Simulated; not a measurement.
**How far a parabola holds: energy against volume of zinc-blende AgI (metastable phase)**

Zinc-blende AgI (metastable phase) was calculated with revPBE (PAW). Settings: plane-wave cutoff 520 eV, 10×10×10 k mesh, Fermi–Dirac smearing 0.01 eV, no spin polarisation, scalar-relativistic PAW data made under PBE. The cell has no free parameter but its volume, all volumes share cutoff and mesh, and the runs aren't spin-polarised. Energies are free energies at the run's smearing, counted from the lowest row; static lattice.

| V (Å³/atom) | E (meV/atom) |
|---|---|
| 36.854 | 4.37 |
| 37.622 | 1.05 |
| 38.390 | 0.00 |
| 39.158 | 0.95 |
| 39.925 | 3.66 |
| 40.693 | ? |

**Question.** Fit E against V with a parabola, and predict the withheld value at V = 40.693.

**Answer.** With u = V - 38.4, the rows have u = -1.5460, -0.7780, -0.0100, 0.7580, 1.5250. Least squares gives E = -0.005 - 0.1625·u + 1.7039·u². Residuals (row less fit): 0.051, -0.103, 0.003, 0.099, -0.050; standard error 0.113 (degrees of freedom: 2). The fitted curve has its minimum at V = 38.4, where E = -0.01. Its curvature is d²E/dV² = 2 × 1.7039 meV/Å⁶, so B = V0·d²E/dV² × 0.1602 = 21.0 GPa. At the withheld row, u = 2.2930, so E = -0.005 - 0.1625 × 2.2930 + 1.7039 × 2.2930² = 8.581 meV/atom. The calculation gives 7.92 meV/atom, 0.661 meV/atom below the prediction (8.3 % of the range of E in the table, the withheld row included). The row lies outside the fitted rows, so this is an extrapolation. From the scatter of the fitted rows alone, a prediction at this place has a standard error of 0.267 meV/atom, so the miss is 2.5 times that.

The residuals are curvature that a parabola lacks, not noise. A solid that stiffens under compression and softens on expansion lies above the parabola at the compressed end and under it at the expanded end, as this row does. A third-order Birch-Murnaghan fit to the whole scan has B0 = 20.8 GPa. Only scans are tabulated whose curvature falls smoothly with volume, and where the parabola meets the shown rows within 5 % of their range and misses the end by 0.1 meV or more.

Note: the equilibrium volume is over a tenth larger than the published one. revPBE, here without a dispersion correction, tends to make soft solids such as this too large.

Spin–orbit coupling is not included.
